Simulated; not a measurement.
## HfO2 (P2₁/c, No. 14): high-frequency dielectric constant by level of theory

No measured value is used here.

| level (code) | value | cell (Å³/atom) |
|---|---|---|
| LDA | 4.98 | 11.12 |
| PBE | ? | 11.83 |
| PBEsol | 4.95 | 11.42 |

### Question
Complete the blanks.

### Answer

- PBE, value: 4.85

For crystals that are not cubic the mean over three axes is given.  Density-functional levels without +SOC have no spin–orbit coupling. LDA, PBE, PBEsol: the relaxation kept the start's symmetry, and phonons at the relaxed cells show no imaginary mode at the sampled q-points. Each level is taken at its own relaxed cell. The program's density-functional and Hartree–Fock values are scalar-relativistic unless marked +SOC, with PAW data made under PBE.
